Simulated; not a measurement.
Ideal-gas functions of C$_{3}$H$_{4}$OS, SMILES `O=C1CSC1` at 800 K and 1 bar, from a frequency run at PBE0-D4/def2-TZVP.

Molar mass 88.13 g/mol, point group C2v (symmetry number 2), electronic degeneracy 1, moments of inertia 48.841, 153.485, 195.903 u Å². Harmonic wavenumbers (cm⁻¹, unscaled): 49, 442, 462, 528, 720, 735, 740, 866, 912, 1002, 1122, 1137, 1200, 1202, 1423, 1440, 1898, 3076, 3079, 3134, 3136.

Use S(trans) = R[1.5 ln M + 2.5 ln T − 1.1517]; rotational temperatures θ = 24.2544 K / I; S(rot) = R[ln(√π/σ · √(T³/θAθBθC)) + 1.5]; for each mode x = 1.438777 ν̃/T, S = R[x/(eˣ − 1) − ln(1 − e⁻ˣ)] and H = RT x/(eˣ − 1); 1 cm⁻¹ = 0.0119627 kJ/mol; R = 8.31446 J/(mol·K).

Problem. By hand: the entropy, in J/(mol·K).

Solution. Translation 185.2. Rotation: θ = 0.4966, 0.158, 0.1238 K, giving 114.1. Vibration, mode by mode: 28.51, 10.44, 10.09, 9.05, 6.72, 6.57, 6.53, 5.42, 5.07, 4.46, 3.76, 3.68, 3.36, 3.36, 2.45, 2.40, 1.24, 0.22, 0.21, 0.20, 0.20, in all 113.9. Electronic 0.0. Sum 413.2 J/(mol·K).

Problem. By hand: H − E and G − E in kJ/mol, counted from the electronic energy.

Solution. Zero-point energy ½ × 28303 × 0.0119627 = 169.3; thermal vibration 48.3; translation, rotation and pV give 4 RT = 26.6. H − E = 244.2 kJ/mol, and G − E = 244.2 − 800 × 413.2/1000 = -86.4 kJ/mol.

Vibration gives 28 % of the entropy, 28.5 J/(mol·K) of it from the mode under 150 cm⁻¹: soft modes count most, and the harmonic formula is weakest for them.

Wall times of runs on this molecule (9 atoms): PBE0-D4/def2-TZVP relaxation, 27 s; PBE0-D4/def2-TZVP vibrational analysis, 3 min. They ran on 2 threads of Arm Neoverse V1. The hosts were shared, and the program was a development build.
